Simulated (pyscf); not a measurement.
PySCF, gas phase, ωB97X-D3(BJ)/def2-SVP geometries.

Task: Estimate the classical barrier height and the reaction energy of H₃C–O–Ru(=O)(=O)–OH (SMILES C[O][Ru](=[O])(=[O])[OH]) [singlet] -> O=Ru(=O)(=O)=O (SMILES [O]=[Ru](=[O])(=[O])=[O]) + CH₄ (SMILES C) at ωB97M-D3(BJ)/def2-TZVP. The step runs on the singlet surface, breaks H–O, C–O and forms C–H; take the reactant's lowest minimum found as zero.

Result: ΔE‡ = 333.8 kJ/mol, ΔE = +204.4 kJ/mol. Zero-point energy shifts the barrier by -19.0 kJ/mol. It is an elimination, with an imaginary mode of 1351i cm⁻¹. On the reactant side the descent ends in another minimum, of other shape or electronic state, 37.4 kJ/mol over the lowest minimum found and 298.1 kJ/mol under the saddle at ωB97X-D3(BJ). The other spin state of H₃C–O–Ru(=O)(=O)–OH [singlet] is not in these data. This is the saddle that the search found; another between the same sides may lie lower. Elements past Kr carry the def2 core potentials, without spin-orbit coupling.
